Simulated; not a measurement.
## Reading a saddle point

A first-order saddle point of CH$_{5}$AlO, closed shell, PBE0-D4/def2-TZVP, with one imaginary mode of 1491i cm⁻¹:

Al1  (-0.523, -0.846, 0.046)
O2  (0.045, -0.721, -1.724)
H3  (-0.231, -1.910, -1.284)
C4  (-0.118, 0.747, 1.124)
H5  (0.891, -0.491, -2.140)
H6  (-0.609, 0.756, 2.100)
H7  (0.963, 0.813, 1.296)
H8  (-0.418, 1.652, 0.581)
(Å)

Computed with an electronic-structure code (basis: def2-TZVPP and def2-QZVPP); correlated methods freeze the cores. Extrapolation: Hartree–Fock as exp(−7.88 √X), correlation as X^−2.97.

(1) Which contacts change along the imaginary mode, and what lies on either side? (A judgement: the text doesn't fix the answer.)

(2) Which side is lower, and how far does the saddle lie above each? (To be estimated.)

T1 diagnostic: at most 0.017. The restricted Hartree–Fock reference is unstable towards an unrestricted one at one or more of these structures. The start structure is not quite a true minimum (one mode of 27i cm⁻¹).

## Answers

(1) The calculation gives: The step is CH₅AlO ([CH3][AlH][OH]) → CH₃Al ([CH3][Al]) + H₂O (still joined by a long Al–O bond), with the molecules in contact on both sides. Shortening one way: O2–H3; lengthening the same way: Al1–O2, Al1–H3.
```json
{"pair": "O2–H3", "one side (Å)": "2.76", "saddle (Å)": "1.30", "other side (Å)": "0.96"}
{"pair": "Al1–O2", "one side (Å)": "1.70", "saddle (Å)": "1.86", "other side (Å)": "2.16"}
{"pair": "Al1–H3", "one side (Å)": "1.58", "saddle (Å)": "1.73", "other side (Å)": "2.77"}
```

(2) The calculation gives: The side with Al1–O2, Al1–H3 short is lower by 2.182 eV; the saddle lies 3.287 eV above it and 1.105 eV above the other (CCSD(T) at an estimated basis limit (MP2 extrapolated from triple and quadruple zeta, plus CCSD(T) − MP2 in triple zeta); electronic energies).

Labels in which every atom is bracketed show which atoms are joined, not bond orders.

For scale, one of the runs: CCSD(T)/def2-TZVPP, 174 basis functions, launched by `dft run in.yaml --threads 2 --pin off --events-out ev --progress --plain --max-ram 4352MiB`. Time: 31 s of wall clock on 2 CPU threads of an Arm Neoverse V1; the host was shared. Peak host memory: 1.5 GiB.
